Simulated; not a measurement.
# Two structures, one formula

Two relaxed structures of C3H4N (charge -1), closed shell (PBE0-D4/def2-TZVPD; forces vanish, vibrations not checked).

A:

```xyz
8
angstrom
C 0.1584 1.7778 -0.6731
C -0.2817 0.6682 -0.0678
N 0.5443 -0.4990 -0.1010
C 0.3104 -1.6677 0.4174
H -0.5941 2.5783 -0.5536
H -1.2047 0.4579 0.4832
H 1.1970 -2.2925 0.1686
H 1.3899 -0.2514 -0.6245
```

B:

C1  (-0.157, 1.866, -0.893)
C2  (0.705, -0.418, -0.621)
N3  (-0.105, 0.711, -0.285)
C4  (0.478, -1.424, 0.243)
H5  (-0.909, 2.458, -0.315)
H6  (-0.705, 0.546, 0.546)
H7  (0.994, -2.378, 0.165)
H8  (-0.245, -1.348, 1.085)
(Å)

Program: an electronic-structure code. Basis: def2-TZVPPD. Cores are frozen in the correlated methods. B3LYP uses VWN-RPA correlation.

Question: Which structure is lower at CCSD(T), and by how much? (Judge from chemistry; the value comes from the calculation.)

Answer: Computed: A, by 10.7 kJ/mol (electronic energy, against the other). By their contacts, A is C₃H₄N ([CH][CH][NH][CH]), total charge -1 and B is C₃H₄N ([CH][NH][C][CH2]), total charge -1.

All methods give the same order:

```csv
method,E(B) − E(A) (kJ/mol)
PBE-D4,9.0
r2SCAN-D4,11.5
PBE0-D4,11.8
B3LYP-D4,10.0
wB97M-V,11.4
HF,9.4
MP2,16.7
CCSD,11.3
CCSD(T),10.7
```

No T1 diagnostic of these runs exceeds 0.022.

Labels in which every atom is bracketed show which atoms are joined, not bond orders.

For scale, one of the runs: CCSD(T)/def2-TZVPPD, 216 basis functions, launched by `dft run in.yaml --threads 2 --pin off --events-out ev --progress --plain --max-ram 4352MiB`. Time: 99 s of wall clock on 2 CPU threads of an Arm Neoverse V1; the host was shared. Peak host memory: 3.4 GiB.
